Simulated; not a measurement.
Molecular dynamics of AlH5O

input.yaml

```yaml
crystal:
  periodic: [false, false, false]
  atoms:
    - { symbol: O, position_ang: [-0.167768, -1.198721, -0.162778] }
    - { symbol: Al, position_ang: [0.151592, 0.885483, -0.148009] }
    - { symbol: H, position_ang: [-0.821086, -1.360869, 0.552119] }
    - { symbol: H, position_ang: [0.578587, -1.793874, -0.01706] }
    - { symbol: H, position_ang: [0.347859, 1.053374, -1.707006] }
    - { symbol: H, position_ang: [-1.318629, 1.241561, 0.440418] }
    - { symbol: H, position_ang: [1.336947, 1.000933, 0.94845] }
basis:
  gaussian: { orbitals: def2-SVP }
hamiltonian:
  xc: pbe
md:
  timestep: 1.0
  n_steps: 166
  ensemble: nve
  temperature: 300.0
  initial_velocities: maxwell_boltzmann
  seed: 595430
```

Run as:

```bash
$ dft run input.yaml --threads 1 --pin off --max-ram 2048MiB --backend cpu --events-out ev --progress --plain --runs-dir out
```

It goes on from the last frame of an earlier run, with new velocities.

Output, in part (one step line in 2, the closing report, with atoms numbered from 0):

```
md step     0: t =     0.00 fs  T =   300.0 K  F+E_penalty+E_count = -8715.14508599 eV  E_kin = 0.193890 eV  conserved = -8714.95119599 eV  (22 SCF iters)
md step     2: t =     2.00 fs  T =   241.6 K  F+E_penalty+E_count = -8715.10496738 eV  E_kin = 0.156153 eV  conserved = -8714.94881479 eV  (25 SCF iters)
md step     4: t =     4.00 fs  T =   214.3 K  F+E_penalty+E_count = -8715.08883076 eV  E_kin = 0.138500 eV  conserved = -8714.95033046 eV  (25 SCF iters)
md step     6: t =     6.00 fs  T =   170.2 K  F+E_penalty+E_count = -8715.05842510 eV  E_kin = 0.109981 eV  conserved = -8714.94844370 eV  (25 SCF iters)
md step     8: t =     8.00 fs  T =   191.4 K  F+E_penalty+E_count = -8715.07483249 eV  E_kin = 0.123700 eV  conserved = -8714.95113220 eV  (25 SCF iters)
md step    10: t =    10.00 fs  T =   139.9 K  F+E_penalty+E_count = -8715.03926624 eV  E_kin = 0.090423 eV  conserved = -8714.94884365 eV  (25 SCF iters)
md step    12: t =    12.00 fs  T =   110.3 K  F+E_penalty+E_count = -8715.02178872 eV  E_kin = 0.071269 eV  conserved = -8714.95052018 eV  (25 SCF iters)
md step    14: t =    14.00 fs  T =    66.0 K  F+E_penalty+E_count = -8714.99083317 eV  E_kin = 0.042626 eV  conserved = -8714.94820727 eV  (25 SCF iters)
md step    16: t =    16.00 fs  T =   118.6 K  F+E_penalty+E_count = -8715.02648574 eV  E_kin = 0.076651 eV  conserved = -8714.94983438 eV  (25 SCF iters)
md step    18: t =    18.00 fs  T =   174.2 K  F+E_penalty+E_count = -8715.06248278 eV  E_kin = 0.112579 eV  conserved = -8714.94990334 eV  (25 SCF iters)
md step    20: t =    20.00 fs  T =   209.1 K  F+E_penalty+E_count = -8715.08537768 eV  E_kin = 0.135145 eV  conserved = -8714.95023271 eV  (25 SCF iters)
md step    22: t =    22.00 fs  T =   205.8 K  F+E_penalty+E_count = -8715.08276695 eV  E_kin = 0.132978 eV  conserved = -8714.94978909 eV  (24 SCF iters)
md step    24: t =    24.00 fs  T =   194.0 K  F+E_penalty+E_count = -8715.07453333 eV  E_kin = 0.125413 eV  conserved = -8714.94912015 eV  (25 SCF iters)
md step    26: t =    26.00 fs  T =   212.8 K  F+E_penalty+E_count = -8715.08827847 eV  E_kin = 0.137534 eV  conserved = -8714.95074496 eV  (25 SCF iters)
md step    28: t =    28.00 fs  T =   189.0 K  F+E_penalty+E_count = -8715.07122036 eV  E_kin = 0.122154 eV  conserved = -8714.94906668 eV  (25 SCF iters)
md step    30: t =    30.00 fs  T =   179.5 K  F+E_penalty+E_count = -8715.06678370 eV  E_kin = 0.116036 eV  conserved = -8714.95074771 eV  (25 SCF iters)
md step    32: t =    32.00 fs  T =   119.4 K  F+E_penalty+E_count = -8715.02585568 eV  E_kin = 0.077200 eV  conserved = -8714.94865612 eV  (25 SCF iters)
md step    34: t =    34.00 fs  T =   117.7 K  F+E_penalty+E_count = -8715.02647938 eV  E_kin = 0.076048 eV  conserved = -8714.95043164 eV  (25 SCF iters)
md step    36: t =    36.00 fs  T =    92.6 K  F+E_penalty+E_count = -8715.00851622 eV  E_kin = 0.059868 eV  conserved = -8714.94864847 eV  (23 SCF iters)
md step    38: t =    38.00 fs  T =   125.6 K  F+E_penalty+E_count = -8715.03137800 eV  E_kin = 0.081194 eV  conserved = -8714.95018352 eV  (25 SCF iters)
md step    40: t =    40.00 fs  T =   159.3 K  F+E_penalty+E_count = -8715.05201150 eV  E_kin = 0.102932 eV  conserved = -8714.94907953 eV  (25 SCF iters)
md step    42: t =    42.00 fs  T =   224.0 K  F+E_penalty+E_count = -8715.09472024 eV  E_kin = 0.144749 eV  conserved = -8714.94997159 eV  (25 SCF iters)
md step    44: t =    44.00 fs  T =   269.2 K  F+E_penalty+E_count = -8715.12407346 eV  E_kin = 0.174012 eV  conserved = -8714.95006161 eV  (25 SCF iters)
md step    46: t =    46.00 fs  T =   295.7 K  F+E_penalty+E_count = -8715.14115579 eV  E_kin = 0.191133 eV  conserved = -8714.95002314 eV  (25 SCF iters)
md step    48: t =    48.00 fs  T =   298.9 K  F+E_penalty+E_count = -8715.14314823 eV  E_kin = 0.193168 eV  conserved = -8714.94998035 eV  (25 SCF iters)
md step    50: t =    50.00 fs  T =   280.1 K  F+E_penalty+E_count = -8715.13037266 eV  E_kin = 0.181061 eV  conserved = -8714.94931173 eV  (24 SCF iters)
md step    52: t =    52.00 fs  T =   283.9 K  F+E_penalty+E_count = -8715.13417363 eV  E_kin = 0.183492 eV  conserved = -8714.95068150 eV  (25 SCF iters)
md step    54: t =    54.00 fs  T =   230.9 K  F+E_penalty+E_count = -8715.09881633 eV  E_kin = 0.149259 eV  conserved = -8714.94955688 eV  (24 SCF iters)
md step    56: t =    56.00 fs  T =   161.6 K  F+E_penalty+E_count = -8715.05449657 eV  E_kin = 0.104468 eV  conserved = -8714.95002822 eV  (24 SCF iters)
md step    58: t =    58.00 fs  T =    90.9 K  F+E_penalty+E_count = -8715.00727540 eV  E_kin = 0.058763 eV  conserved = -8714.94851247 eV  (24 SCF iters)
md step    60: t =    60.00 fs  T =   106.4 K  F+E_penalty+E_count = -8715.01845530 eV  E_kin = 0.068745 eV  conserved = -8714.94971026 eV  (24 SCF iters)
md step    62: t =    62.00 fs  T =   140.5 K  F+E_penalty+E_count = -8715.04008611 eV  E_kin = 0.090823 eV  conserved = -8714.94926335 eV  (24 SCF iters)
md step    64: t =    64.00 fs  T =   194.1 K  F+E_penalty+E_count = -8715.07619358 eV  E_kin = 0.125447 eV  conserved = -8714.95074610 eV  (24 SCF iters)
md step    66: t =    66.00 fs  T =   192.6 K  F+E_penalty+E_count = -8715.07380916 eV  E_kin = 0.124474 eV  conserved = -8714.94933488 eV  (24 SCF iters)
md step    68: t =    68.00 fs  T =   201.2 K  F+E_penalty+E_count = -8715.07968005 eV  E_kin = 0.130027 eV  conserved = -8714.94965353 eV  (24 SCF iters)
md step    70: t =    70.00 fs  T =   221.9 K  F+E_penalty+E_count = -8715.09322481 eV  E_kin = 0.143429 eV  conserved = -8714.94979574 eV  (24 SCF iters)
md step    72: t =    72.00 fs  T =   242.8 K  F+E_penalty+E_count = -8715.10701830 eV  E_kin = 0.156945 eV  conserved = -8714.95007293 eV  (24 SCF iters)
md step    74: t =    74.00 fs  T =   226.1 K  F+E_penalty+E_count = -8715.09639937 eV  E_kin = 0.146150 eV  conserved = -8714.95024983 eV  (25 SCF iters)
md step    76: t =    76.00 fs  T =   161.3 K  F+E_penalty+E_count = -8715.05358182 eV  E_kin = 0.104243 eV  conserved = -8714.94933889 eV  (25 SCF iters)
md step    78: t =    78.00 fs  T =   119.5 K  F+E_penalty+E_count = -8715.02679701 eV  E_kin = 0.077252 eV  conserved = -8714.94954523 eV  (25 SCF iters)
md step    80: t =    80.00 fs  T =   107.7 K  F+E_penalty+E_count = -8715.01817439 eV  E_kin = 0.069586 eV  conserved = -8714.94858837 eV  (25 SCF iters)
md step    82: t =    82.00 fs  T =   163.9 K  F+E_penalty+E_count = -8715.05632638 eV  E_kin = 0.105921 eV  conserved = -8714.95040497 eV  (25 SCF iters)
md step    84: t =    84.00 fs  T =   195.2 K  F+E_penalty+E_count = -8715.07556435 eV  E_kin = 0.126171 eV  conserved = -8714.94939381 eV  (25 SCF iters)
md step    86: t =    86.00 fs  T =   229.1 K  F+E_penalty+E_count = -8715.09813093 eV  E_kin = 0.148039 eV  conserved = -8714.95009177 eV  (25 SCF iters)
md step    88: t =    88.00 fs  T =   246.0 K  F+E_penalty+E_count = -8715.10802625 eV  E_kin = 0.158972 eV  conserved = -8714.94905409 eV  (25 SCF iters)
md step    90: t =    90.00 fs  T =   298.8 K  F+E_penalty+E_count = -8715.14377919 eV  E_kin = 0.193114 eV  conserved = -8714.95066495 eV  (25 SCF iters)
md step    92: t =    92.00 fs  T =   302.0 K  F+E_penalty+E_count = -8715.14474613 eV  E_kin = 0.195210 eV  conserved = -8714.94953619 eV  (25 SCF iters)
md step    94: t =    94.00 fs  T =   287.3 K  F+E_penalty+E_count = -8715.13608867 eV  E_kin = 0.185695 eV  conserved = -8714.95039403 eV  (23 SCF iters)
md step    96: t =    96.00 fs  T =   233.9 K  F+E_penalty+E_count = -8715.10066784 eV  E_kin = 0.151169 eV  conserved = -8714.94949882 eV  (25 SCF iters)
md step    98: t =    98.00 fs  T =   188.5 K  F+E_penalty+E_count = -8715.07140839 eV  E_kin = 0.121826 eV  conserved = -8714.94958258 eV  (25 SCF iters)
md step   100: t =   100.00 fs  T =   149.0 K  F+E_penalty+E_count = -8715.04581367 eV  E_kin = 0.096270 eV  conserved = -8714.94954372 eV  (25 SCF iters)
md step   102: t =   102.00 fs  T =   123.4 K  F+E_penalty+E_count = -8715.02938502 eV  E_kin = 0.079748 eV  conserved = -8714.94963735 eV  (25 SCF iters)
md step   104: t =   104.00 fs  T =   110.8 K  F+E_penalty+E_count = -8715.02128085 eV  E_kin = 0.071621 eV  conserved = -8714.94965941 eV  (25 SCF iters)
md step   106: t =   106.00 fs  T =   114.1 K  F+E_penalty+E_count = -8715.02249511 eV  E_kin = 0.073739 eV  conserved = -8714.94875609 eV  (25 SCF iters)
md step   108: t =   108.00 fs  T =   169.5 K  F+E_penalty+E_count = -8715.06031084 eV  E_kin = 0.109519 eV  conserved = -8714.95079197 eV  (25 SCF iters)
md step   110: t =   110.00 fs  T =   180.8 K  F+E_penalty+E_count = -8715.06600985 eV  E_kin = 0.116875 eV  conserved = -8714.94913489 eV  (25 SCF iters)
md step   112: t =   112.00 fs  T =   201.8 K  F+E_penalty+E_count = -8715.08099483 eV  E_kin = 0.130431 eV  conserved = -8714.95056432 eV  (25 SCF iters)
md step   114: t =   114.00 fs  T =   180.7 K  F+E_penalty+E_count = -8715.06549029 eV  E_kin = 0.116813 eV  conserved = -8714.94867732 eV  (25 SCF iters)
md step   116: t =   116.00 fs  T =   212.6 K  F+E_penalty+E_count = -8715.08797562 eV  E_kin = 0.137401 eV  conserved = -8714.95057439 eV  (25 SCF iters)
md step   118: t =   118.00 fs  T =   204.8 K  F+E_penalty+E_count = -8715.08154034 eV  E_kin = 0.132376 eV  conserved = -8714.94916398 eV  (25 SCF iters)
md step   120: t =   120.00 fs  T =   195.6 K  F+E_penalty+E_count = -8715.07713836 eV  E_kin = 0.126412 eV  conserved = -8714.95072591 eV  (25 SCF iters)
md step   122: t =   122.00 fs  T =   132.7 K  F+E_penalty+E_count = -8715.03474863 eV  E_kin = 0.085761 eV  conserved = -8714.94898741 eV  (25 SCF iters)
md step   124: t =   124.00 fs  T =   115.3 K  F+E_penalty+E_count = -8715.02375515 eV  E_kin = 0.074544 eV  conserved = -8714.94921073 eV  (25 SCF iters)
md step   126: t =   126.00 fs  T =   136.1 K  F+E_penalty+E_count = -8715.03773397 eV  E_kin = 0.087945 eV  conserved = -8714.94978891 eV  (25 SCF iters)
md step   128: t =   128.00 fs  T =   163.0 K  F+E_penalty+E_count = -8715.05519117 eV  E_kin = 0.105316 eV  conserved = -8714.94987502 eV  (25 SCF iters)
md step   130: t =   130.00 fs  T =   175.5 K  F+E_penalty+E_count = -8715.06358008 eV  E_kin = 0.113423 eV  conserved = -8714.95015737 eV  (25 SCF iters)
md step   132: t =   132.00 fs  T =   162.0 K  F+E_penalty+E_count = -8715.05328004 eV  E_kin = 0.104682 eV  conserved = -8714.94859827 eV  (23 SCF iters)
md step   134: t =   134.00 fs  T =   208.3 K  F+E_penalty+E_count = -8715.08513761 eV  E_kin = 0.134653 eV  conserved = -8714.95048464 eV  (25 SCF iters)
md step   136: t =   136.00 fs  T =   239.5 K  F+E_penalty+E_count = -8715.10365939 eV  E_kin = 0.154809 eV  conserved = -8714.94885045 eV  (25 SCF iters)
md step   138: t =   138.00 fs  T =   293.5 K  F+E_penalty+E_count = -8715.14102382 eV  E_kin = 0.189681 eV  conserved = -8714.95134294 eV  (25 SCF iters)
md step   140: t =   140.00 fs  T =   247.8 K  F+E_penalty+E_count = -8715.10914217 eV  E_kin = 0.160154 eV  conserved = -8714.94898794 eV  (25 SCF iters)
md step   142: t =   142.00 fs  T =   226.8 K  F+E_penalty+E_count = -8715.09670132 eV  E_kin = 0.146584 eV  conserved = -8714.95011775 eV  (25 SCF iters)
md step   144: t =   144.00 fs  T =   200.5 K  F+E_penalty+E_count = -8715.07820503 eV  E_kin = 0.129589 eV  conserved = -8714.94861575 eV  (25 SCF iters)
md step   146: t =   146.00 fs  T =   227.9 K  F+E_penalty+E_count = -8715.09805229 eV  E_kin = 0.147266 eV  conserved = -8714.95078620 eV  (25 SCF iters)
md step   148: t =   148.00 fs  T =   201.5 K  F+E_penalty+E_count = -8715.07978152 eV  E_kin = 0.130203 eV  conserved = -8714.94957888 eV  (25 SCF iters)
md step   150: t =   150.00 fs  T =   172.5 K  F+E_penalty+E_count = -8715.06090602 eV  E_kin = 0.111516 eV  conserved = -8714.94938991 eV  (25 SCF iters)
md step   152: t =   152.00 fs  T =   160.4 K  F+E_penalty+E_count = -8715.05357552 eV  E_kin = 0.103651 eV  conserved = -8714.94992450 eV  (25 SCF iters)
md step   154: t =   154.00 fs  T =   163.3 K  F+E_penalty+E_count = -8715.05446895 eV  E_kin = 0.105510 eV  conserved = -8714.94895913 eV  (25 SCF iters)
md step   156: t =   156.00 fs  T =   207.1 K  F+E_penalty+E_count = -8715.08460494 eV  E_kin = 0.133835 eV  conserved = -8714.95077018 eV  (25 SCF iters)
md step   158: t =   158.00 fs  T =   187.0 K  F+E_penalty+E_count = -8715.06990184 eV  E_kin = 0.120870 eV  conserved = -8714.94903218 eV  (25 SCF iters)
md step   160: t =   160.00 fs  T =   187.3 K  F+E_penalty+E_count = -8715.07178769 eV  E_kin = 0.121039 eV  conserved = -8714.95074885 eV  (25 SCF iters)
md step   162: t =   162.00 fs  T =   147.3 K  F+E_penalty+E_count = -8715.04343554 eV  E_kin = 0.095179 eV  conserved = -8714.94825672 eV  (25 SCF iters)
md step   164: t =   164.00 fs  T =   172.7 K  F+E_penalty+E_count = -8715.06249550 eV  E_kin = 0.111615 eV  conserved = -8714.95088003 eV  (25 SCF iters)
md step   166: t =   166.00 fs  T =   148.4 K  F+E_penalty+E_count = -8715.04478600 eV  E_kin = 0.095892 eV  conserved = -8714.94889359 eV  (24 SCF iters)
Total energy: -8715.04482208 eV, -320.2719899419 hartree
Atom 0 at    -0.116472    -1.102250    -0.140753 Å, force    -1.449217    -1.299082    -0.405939 eV/Å
Atom 1 at     0.147948     0.823681    -0.160563 Å, force    -0.579868     0.911186     0.835229 eV/Å
Atom 2 at    -1.063581    -1.433851    -0.197803 Å, force     1.029650     0.537151    -0.076782 eV/Å
Atom 3 at     0.255889    -1.601541     0.603615 Å, force     0.355141    -0.004312     0.300426 eV/Å
Atom 4 at    -0.030946     1.288229    -1.673616 Å, force     0.331622    -0.107896    -0.254078 eV/Å
Atom 5 at    -1.218437     1.222367     0.680610 Å, force     0.234090    -0.069777    -0.082365 eV/Å
Atom 6 at     1.464121     0.789002     0.790563 Å, force     0.078582     0.032729    -0.316492 eV/Å
Dipole moment:    -0.172495    -1.072608     0.121353 e Å
```

The run went to its last step. The conserved energy stayed within 0.44 meV per atom of its start (net change 0.33 meV per atom), so the integration is sound. A run of 0.17 ps of so small a system gives no equilibrium averages.

The same pairs are bonded in the first frame and the last. Pairs count as bonded within 1.25 times the sum of covalent radii (0.12 Å more for H–H).

Last frame:

```xyz
7
Properties=species:S:1:pos:R:3
O -0.117 -1.102 -0.141
Al 0.148 0.824 -0.161
H -1.064 -1.434 -0.198
H 0.256 -1.601 0.604
H -0.031 1.288 -1.674
H -1.218 1.222 0.681
H 1.464 0.789 0.791
```

Run time: 2.7 min on 1 thread of Arm Neoverse V2 (shared host), peak memory 0.091 GiB.
